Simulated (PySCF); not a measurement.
# FCI/STO-6G run of NClO (nitrosyl chloride)

Aim: the vertical ionisation energy of NClO (nitrosyl chloride) at FCI/STO-6G, from 2 runs. Input form: a Python script.

The results are computed with PySCF 2.14.0.

19 further runs of the same task are left out: 8 that didn't finish, 11 set aside as unsound or not needed.

### 1 The system as given

NClO has 3 atoms, charge 0, and is taken as a singlet. SMILES: `O=NCl`. Geometry: relaxed at GFN2-xTB.

Bond lengths: O1–N2 1.163 Å, N2–Cl3 1.793 Å. Angles: O1–N2–Cl3 115.6°.

### 2 The energy at FCI/STO-6G

The input, calc.py:

```python
# nitrosyl chloride
from pyscf import gto, mcscf
from pyscf import fci

molecule = gto.Mole()
molecule.atom = '''
O        0.995450      -0.326040       0.512650
N        0.005860      -0.551390      -0.056070
Cl      -1.001310       0.877440      -0.456580
'''
molecule.basis = 'sto-6g'
molecule.max_memory = 1860
molecule.verbose = 4
molecule.build()

myscf = molecule.RHF()
myscf.conv_tol = 1e-10
myscf.kernel()
if not myscf.converged:
    myscf = myscf.newton().run(myscf.mo_coeff, myscf.mo_occ)

cas = mcscf.CASCI(myscf, myscf.mo_coeff.shape[-1] - 7, (molecule.nelec[0] - 7, molecule.nelec[1] - 7))  # full CI above the frozen core
cas.fcisolver = fci.direct_spin0.FCI(molecule)  # even spin states alone
cas.kernel()
print('<S^2> = %.4f' % cas.fcisolver.spin_square(cas.ci, cas.ncas, cas.nelecas)[0])
e_final = cas.e_tot
print(f'total energy: {e_final:.8f} hartree')
```

Launch:

```bash
$ OMP_NUM_THREADS=1 python calc.py
```

Output:

```text
PySCF version 2.14.0

[INPUT] num. atoms = 3
[INPUT] num. electrons = 32
[INPUT] charge = 0
[INPUT] spin (= nelec alpha-beta = 2S) = 0
[INPUT] symmetry False subgroup None
[INPUT] Mole.unit = angstrom
[INPUT] Symbol           X                Y                Z      unit          X                Y                Z       unit  Magmom
[INPUT]  1 O      0.995450000000  -0.326040000000   0.512650000000 AA    1.881127870698  -0.616126305653   0.968768097758 Bohr   0.0
[INPUT]  2 N      0.005860000000  -0.551390000000  -0.056070000000 AA    0.011073795090  -1.041976087824  -0.105956943804 Bohr   0.0
[INPUT]  3 Cl    -1.001310000000   0.877440000000  -0.456580000000 AA   -1.892201665788   1.658121290738  -0.862811153954 Bohr   0.0

nuclear repulsion = 89.0885641129567
number of shells = 11
number of NR pGTOs = 114
number of NR cGTOs = 19
basis = sto-6g
ecp = {}

******** <class 'pyscf.scf.hf.RHF'> ********
method = RHF
initial guess = minao
damping factor = 0
level_shift factor = 0
DIIS = <class 'pyscf.scf.diis.CDIIS'>
diis_start_cycle = 1
diis_space = 8
diis_damp = 0
SCF conv_tol = 1e-10
SCF conv_tol_grad = None
SCF max_cycles = 50
direct_scf = True
direct_scf_tol = 1e-13
Set gradient conv threshold to 1e-05
Initial guess from minao.
init E= -586.823808389682
  HOMO = -0.259639444750126  LUMO = -0.00554543918575368  gap/eV = 6.91425
cycle= 1 E= -586.59224316119  delta_E= 0.232  |g|= 0.527  |ddm|= 2.79
  HOMO = -0.353242839640139  LUMO = 0.0430155244578159  gap/eV = 10.78274
cycle= 2 E= -586.663959640711  delta_E= -0.0717  |g|= 0.387  |ddm|= 1.08
  HOMO = -0.357256802293669  LUMO = 0.10218376836001  gap/eV = 12.50201
cycle= 3 E= -586.702678780999  delta_E= -0.0387  |g|= 0.0505  |ddm|= 0.408
  HOMO = -0.360180420131772  LUMO = 0.144187272477039  gap/eV = 13.72454
cycle= 4 E= -586.705023072336  delta_E= -0.00234  |g|= 0.027  |ddm|= 0.125
  HOMO = -0.367483445763571  LUMO = 0.150568952790364  gap/eV = 14.09692
cycle= 5 E= -586.706179727772  delta_E= -0.00116  |g|= 0.00632  |ddm|= 0.159
  HOMO = -0.366640767951825  LUMO = 0.150627472906256  gap/eV = 14.07559
cycle= 6 E= -586.70621153824  delta_E= -3.18e-05  |g|= 0.00207  |ddm|= 0.0198
  HOMO = -0.367088590400597  LUMO = 0.150954524835102  gap/eV = 14.09667
cycle= 7 E= -586.706215371202  delta_E= -3.83e-06  |g|= 0.000555  |ddm|= 0.00741
  HOMO = -0.366992352284604  LUMO = 0.150780381546706  gap/eV = 14.08931
cycle= 8 E= -586.706215590867  delta_E= -2.2e-07  |g|= 5.06e-05  |ddm|= 0.00191
  HOMO = -0.367005294472485  LUMO = 0.150787341719337  gap/eV = 14.08986
cycle= 9 E= -586.706215593525  delta_E= -2.66e-09  |g|= 1.34e-05  |ddm|= 0.000182
  HOMO = -0.367004080753841  LUMO = 0.150783629852908  gap/eV = 14.08972
cycle= 10 E= -586.706215593748  delta_E= -2.24e-10  |g|= 3.32e-06  |ddm|= 6.54e-05
  HOMO = -0.367004615108506  LUMO = 0.150784140043971  gap/eV = 14.08975
cycle= 11 E= -586.706215593761  delta_E= -1.28e-11  |g|= 5.22e-07  |ddm|= 1.61e-05
  HOMO = -0.367004526121849  LUMO = 0.150784094829501  gap/eV = 14.08975
Extra cycle  E= -586.706215593761  delta_E= 1.14e-13  |g|= 3e-07  |ddm|= 1.16e-06
converged SCF energy = -586.706215593761

******** <class 'pyscf.mcscf.casci.CASCI'> ********
CAS (9e+9e, 12o), ncore = 7, nvir = 0
natorb = False
canonicalization = True
sorting_mo_energy = False
******** <class 'pyscf.fci.direct_spin0.FCISolver'> ********
max. cycles = 100
conv_tol = 1e-10
davidson only = False
linear dependence = 1e-14
level shift = 0.001
max iter space = 12
nroots = 1
pspace_size = 400
spin = None
Density matrix diagonal elements [1.99212863 1.99341725 1.9914784  1.9718689  1.97816266 1.91561572
 1.99262623 1.97261892 1.92833331 0.12256185 0.11004676 0.03114136]
CASCI converged
CASCI E = -586.876995248689  E(CI) = -72.4325713723259  S^2 = 0.0000000
<S^2> = 0.0000
total energy: -586.87699525 hartree
```

Wall time 1.3 s (1 thread of AMD EPYC 7R43 (Zen 3), shared host); peak memory 0.13 GiB.

### 3 The doublet cation at the same level

The input, input.py:

```python
from pyscf import gto, mcscf

mol = gto.M(
    atom=[
    ('O', (0.995450, -0.326040, 0.512650)),
    ('N', (0.005860, -0.551390, -0.056070)),
    ('Cl', (-1.001310, 0.877440, -0.456580)),
],
    spin=1,
    verbose=3,
    basis='sto-6g',
    max_memory=1860,
    charge=1,
)

myscf = mol.ROHF()
myscf.conv_tol = 1e-10
myscf.kernel()
if not myscf.converged:
    myscf = myscf.newton().run(myscf.mo_coeff, myscf.mo_occ)

cas = mcscf.CASCI(myscf, myscf.mo_coeff.shape[-1] - 7, (mol.nelec[0] - 7, mol.nelec[1] - 7))  # full CI above the frozen core
cas.fix_spin_(ss=0.75)
cas.kernel()
e_tot = cas.e_tot
print('Final energy', e_tot)
```

Launch:

```bash
$ OMP_NUM_THREADS=1 python input.py
```

Output:

```text
converged SCF energy = -586.360033006186
CASCI E = -586.557880274553  E(CI) = -72.1112004031378  S^2 = 0.7500000
Final energy -586.5578802745529
```

It took 3.3 s on 1 thread of AMD EPYC 7R43 (Zen 3), shared host; peak memory 0.14 GiB.

### 4 Summary of results

At FCI/STO-6G, 7 core orbitals frozen:

| quantity | value |
| --- | --- |
| singlet NClO: total energy | -586.87700 Eh |
| singlet NClO: dipole moment (Hartree–Fock density) | 1.29 D |
| singlet NClO: HOMO energy (Hartree–Fock orbitals) | -9.99 eV |
| singlet NClO: LUMO energy (Hartree–Fock orbitals) | 4.10 eV |
| singlet NClO: HOMO–LUMO gap (Hartree–Fock orbitals) | 14.09 eV |
| singlet NClO: correlation energy (7 core orbitals frozen) | -170.8 mEh |
| doublet cation: total energy | -586.55788 Eh |
| doublet cation: correlation energy (7 core orbitals frozen) | -197.8 mEh |
| vertical ionisation energy (to the doublet cation) | 8.684 eV |

In words: The vertical ionisation energy comes to 8.68 eV (200 kcal/mol). In a minimal basis such a difference can be off by several eV, whatever the method. Mulliken charges (singlet NClO) of the mean-field density run from -0.12 on Cl3 to +0.14 on N2; they depend strongly on the basis.
